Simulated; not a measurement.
Input:

Input:
```yaml
crystal:
  periodic: [false, false, false]
  atoms:
    - {symbol: O, position_ang: [-0.09788910, -0.14223064, 0.59918690]}
    - {symbol: C, position_ang: [0.11020707, 0.04653981, -0.61310884]}
    - {symbol: H, position_ang: [0.09106748, 1.04600479, -1.05194397]}
    - {symbol: H, position_ang: [0.31173752, -0.84557014, -1.20537534]}
    - {symbol: H, position_ang: [-0.28093466, 0.65817156, 1.14247713]}
basis:
  gaussian:
    orbitals: def2-TZVPD
hamiltonian:
  xc: {name: wB97M-V}
total_charge: 1
output: {forces: true}
```

Task: What final total energy does it print?

Result: -114.78821 Eh (wB97M-V/def2-TZVPD). The basis has 104 functions.
